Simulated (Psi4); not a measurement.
**Nuclear repulsion and electron count by hand**

System: ClNa, charge -1, doublet, at the geometry of the source list (a state made from the parent by changing its charge; the spin is typed, not shown lowest) (a gas-phase anion, which may not be bound at this level). Level: CAM-B3LYP/6-31G* (Psi4 1.11). Sums are taken with unrounded values, so a last digit can differ.

Coordinates (Å):

```
atom         x         y         z
----  --------  --------  --------
Na1   -0.68920  -0.60870  -0.64730
Cl2    0.68920   0.60870   0.64730
```

Q: Work out the nuclear repulsion energy and the numbers of alpha and beta electrons.

A: In atomic units each pair adds Z_i Z_j / r_ij, with r in bohr (1 bohr = 0.529177 Å).
| pair | r (Å) | r (bohr) | Z_i Z_j | term (Eh) |
|---|---|---|---|---|
| Na1-Cl2 | 2.2490 | 4.2500 | 187 | 43.9999 |
The sum is 43.9999 Eh; Psi4 gives 43.9999 Eh. The atomic numbers add up to 28, so at charge -1 there are 29 electrons; multiplicity 2 means 1 unpaired, so 15 alpha and 14 beta.
